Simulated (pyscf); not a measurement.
H₃C–Al(CH₃)–NH₂ (SMILES [CH3][Al]([CH3])[NH2]) + H• (SMILES [H]) → [H₃C–Al(CH₃)–NH]• (SMILES [CH3][Al]([CH3])[NH]) + H₂ (SMILES [H][H]) (hydrogen abstraction; doublet surface; H–N broken, H–H formed). Optimised with ωB97X-D3(BJ)/def2-SVP in PySCF. Rate constants from transition-state theory, ωB97M-D3(BJ)/def2-TZVP energies (ideal gas, 1 atm, RRHO with modes under 100 cm⁻¹ raised to 100, one conformer, R ln 2 for chiral ones without a mode under 150 cm⁻¹; no tunnelling), k in cm³ molecule⁻¹ s⁻¹.

```json
[
 {"T (K)": "298", "1000/T": "3.354", "log10 k": "-23.23"},
 {"T (K)": "600", "1000/T": "1.667", "log10 k": "-16.52"},
 {"T (K)": "900", "1000/T": "1.111", "log10 k": "?"},
 {"T (K)": "1200", "1000/T": "0.833", "log10 k": "-12.96"}
]
```

Task: Fit an Arrhenius line to the three values, give the activation energy, and predict k at 900 K.

Result: Least squares gives log10 k = -9.65 − 4.06 × 1000/T, so Ea = 4.06 × ln 10 × 1.987 = 18.6 kcal/mol, against an electronic barrier of 19.0. At 900 K the line gives -14.16; the computed value is -14.19 (ΔG‡ = 35.2 kcal/mol), close to the line. One saddle was located; it need not be the lowest between these sides. The angle at the transferred H is 160°.
